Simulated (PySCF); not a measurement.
**AlH3 (SMILES [AlH3]): NEVPT2(2,2)/def2-SVP**

What is the vertical ionisation energy of AlH3 at NEVPT2(2,2)/def2-SVP? The job is set up through a Python script.

The results are computed with PySCF 2.14.0.

## (1) The structure to begin with

AlH3: 4 atoms, total charge 0, spin state singlet. SMILES: `[AlH3]`. The coordinates come from a PBE0-D4/def2-TZVP relaxation.

Bond lengths: Al1–H2 1.586 Å, Al1–H3 1.586 Å, Al1–H4 1.586 Å. Angles: H2–Al1–H3 120.0°, H2–Al1–H4 120.0°, H3–Al1–H4 120.0°.

## (2) A single-point energy at NEVPT2(2,2)/def2-SVP

Input file job.py:

```python
# [AlH3]
import numpy
from pyscf import gto, scf, mp, mcscf, mrpt

mol = gto.M(
    atom='Al 0.013700 -0.014800 -0.005100; H 0.633200 0.670900 1.283600; H -1.340800 -0.832000 0.105100; H 0.749400 0.115700 -1.403900',
    verbose=3,
    max_memory=1860,
    charge=0,
    basis='def2-svp',
)

mf = scf.RHF(mol)
mf.conv_tol = 1e-10
mf.kernel()
if not mf.converged:
    mf = mf.newton().run(mf.mo_coeff, mf.mo_occ)

pt = mp.MP2(scf.addons.convert_to_uhf(mf)).run()
noons, natorbs = mcscf.addons.make_natural_orbitals(pt)
print('natural occupations', numpy.round(noons[:40], 4))
cas = mcscf.CASSCF(mf, 2, 2)
cas.fix_spin_(ss=0.0)
cas.natorb = True
cas.kernel(natorbs)
e_pt2 = mrpt.NEVPT(cas).kernel()
e_tot = cas.e_tot + e_pt2
print('E(%s) = %.9f' % ('NEVPT2', e_tot))
```

The run is started by

```sh
OMP_NUM_THREADS=1 python job.py
```

Standard output:

```text
converged SCF energy = -243.555867122486
E(UMP2) = -243.640248565161  E_corr = -0.0843814426754028
E(SCS-UMP2) = -243.651608947997  E_corr = -0.0957418255110365
natural occupations [2.0000e+00 1.9998e+00 1.9994e+00 1.9994e+00 1.9994e+00 1.9794e+00
 1.9763e+00 1.9763e+00 1.3300e-02 8.6000e-03 8.6000e-03 5.5000e-03
 5.3000e-03 5.3000e-03 4.0000e-03 3.3000e-03 3.3000e-03 2.9000e-03
 2.9000e-03 1.6000e-03 8.0000e-04 6.0000e-04 6.0000e-04 5.0000e-04
 4.0000e-04 4.0000e-04 4.0000e-04 4.0000e-04 4.0000e-04 2.0000e-04
 1.0000e-04 1.0000e-04 1.0000e-04]
CASSCF energy = -243.569327839508
CASCI E = -243.569327839508  E(CI) = -1.48380774921534  S^2 = 0.0000000
Sr    (-1)',   E = -0.00000000015881
Si    (+1)',   E = -0.00000000000888
Sijrs (0)  ,   E = -0.05045821339677
Sijr  (+1) ,   E = -0.00276352035312
Srsi  (-1) ,   E = -0.00672800162321
Srs   (-2) ,   E = -0.00988414962936
Sij   (+2) ,   E = -0.00013255367709
Sir   (0)' ,   E = -0.00112308218379
Nevpt2 Energy = -0.071089521031046
E(NEVPT2) = -243.640417361
```

Run time: 1.3 s. Hardware: 1 thread of Arm Neoverse V1, shared host; peak memory 0.12 GiB.

## (3) The doublet cation

Input file mol.xyz:

```xyz
4
AlH3
Al     0.013700    -0.014800    -0.005100
H      0.633200     0.670900     1.283600
H     -1.340800    -0.832000     0.105100
H      0.749400     0.115700    -1.403900
```

Input file input.py:

```python
import numpy
from pyscf import gto, scf, mp, mcscf, mrpt

molecule = gto.M(
    atom='mol.xyz',
    basis='def2-svp',
    spin=1,
    max_memory=1860,
    charge=1,
    verbose=3,
)

hf = molecule.ROHF()
hf.conv_tol = 1e-10
hf.kernel()
if not hf.converged:
    hf = hf.newton().run(hf.mo_coeff, hf.mo_occ)

pt = mp.MP2(scf.addons.convert_to_uhf(hf)).run()
noons, natorbs = mcscf.addons.make_natural_orbitals(pt)
print('natural occupations', numpy.round(noons[:40], 4))
cas = mcscf.CASSCF(hf, 2, 1)
cas.fix_spin_(ss=0.75)
cas.natorb = True
cas.kernel(natorbs)
e_pt2 = mrpt.NEVPT(cas).kernel()
etot = cas.e_tot + e_pt2
print(f'total energy: {etot:.8f} hartree')
```

The run is started by

```sh
OMP_NUM_THREADS=1 python input.py
```

Standard output:

```text
converged SCF energy = -243.158201893893
E(UMP2) = -243.222455122608  E_corr = -0.0642532287150838
E(SCS-UMP2) = -243.230817384877  E_corr = -0.0726154909841344
natural occupations [2.0000e+00 1.9998e+00 1.9995e+00 1.9994e+00 1.9994e+00 1.9766e+00
 1.9726e+00 1.0003e+00 1.3200e-02 9.5000e-03 5.2000e-03 4.9000e-03
 4.2000e-03 3.4000e-03 3.1000e-03 2.0000e-03 1.3000e-03 1.1000e-03
 8.0000e-04 7.0000e-04 5.0000e-04 4.0000e-04 4.0000e-04 4.0000e-04
 3.0000e-04 3.0000e-04 1.0000e-04 1.0000e-04 1.0000e-04 1.0000e-04
 1.0000e-04 1.0000e-04 0.0000e+00]

WARN: Active orbitals [1] (occs = [1.0897044e-22]) are canonicalized with external orbitals

CASSCF energy = -243.158201893808
CASCI E = -243.158201893808  E(CI) = -0.911126330855211  S^2 = 0.7500000

WARN: Active orbitals [1] (occs = [-0.]) are canonicalized with external orbitals

Sr    (-1)',   E = -0.00000000001953
Si    (+1)',   E = -0.00000542507692
Sijrs (0)  ,   E = -0.04787465326245
Sijr  (+1) ,   E = -0.00736535128782
Srsi  (-1) ,   E = -0.00561865780775
Srs   (-2) ,   E = -0.00000000000000
Sij   (+2) ,   E = -0.00081731159288
Sir   (0)' ,   E = -0.00479820680407
Nevpt2 Energy = -0.066479605851414
total energy: -243.22468150 hartree
```

It took 0.97 s on 1 thread of Arm Neoverse V1, shared host; peak memory 0.12 GiB.

## (4) Summary of results

Level: NEVPT2(2,2)/def2-SVP.

| quantity | value |
| --- | --- |
| singlet AlH3: total energy | -243.64042 Eh |
| singlet AlH3: dipole moment (Hartree–Fock density) | 0.00 D |
| singlet AlH3: HOMO energy (Hartree–Fock orbitals) | -11.75 eV |
| singlet AlH3: LUMO energy (Hartree–Fock orbitals) | 1.00 eV |
| singlet AlH3: HOMO–LUMO gap (Hartree–Fock orbitals) | 12.75 eV |
| doublet cation: total energy | -243.22468 Eh |
| vertical ionisation energy (to the doublet cation) | 11.313 eV |

In words: The vertical ionisation energy comes to 11.31 eV (1092 kJ/mol). Mulliken charges (singlet AlH3) of the mean-field density run from -0.26 on H2 to +0.78 on Al1. Mulliken charges (doublet cation) of the mean-field density run from -0.06 on H2 to +0.91 on Al1.
